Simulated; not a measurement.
Results of PBE (PAW) for spinel ZnGa2O4.

Settings: plane-wave cutoff 520 eV, 8×8×8 k mesh, Fermi–Dirac smearing 0.01 eV, scalar-relativistic PAW data made under PBE.

Shape and atoms are relaxed at each volume.

Pressure at four volumes; x = ln(V/10.766 Å³). One pressure is withheld.

```json
[
 {"V (Å³/atom)": "10.335", "x": "-0.0409", "P (GPa)": "?"},
 {"V (Å³/atom)": "10.551", "x": "-0.0202", "P (GPa)": "3.57"},
 {"V (Å³/atom)": "10.766", "x": "0.0000", "P (GPa)": "0.00"},
 {"V (Å³/atom)": "11.197", "x": "0.0393", "P (GPa)": "-6.06"}
]
```

**Question.** Pass a parabola P(x) through the three rows shown, estimate the bulk modulus and its pressure derivative near zero pressure, and predict the withheld pressure.

**Answer.** Slopes between the rows: (0.00 − (3.57))/(0.0000 − (-0.0202)) = -176.73 and (-6.06 − (0.00))/(0.0393 − (0.0000)) = -154.20 GPa. Their difference over the span 0.0595 is c = 22.53/0.0595 = 378.7 GPa, so P(x) = 3.57 + (-176.73)(x − (-0.0202)) + 378.7 (x − (-0.0202))(x − (0.0000)). At the middle row B = −dP/dx = −[-176.73 + 378.7 × 0.0202] = 169.1 GPa, and B′ = dB/dP = 2c/B = 4.5. At x = -0.0409 the parabola gives 7.55 GPa; the run gives 7.57 GPa. The Birch–Murnaghan fit to the energies at all volumes has B0 = 169 GPa and B′ = 4.5.
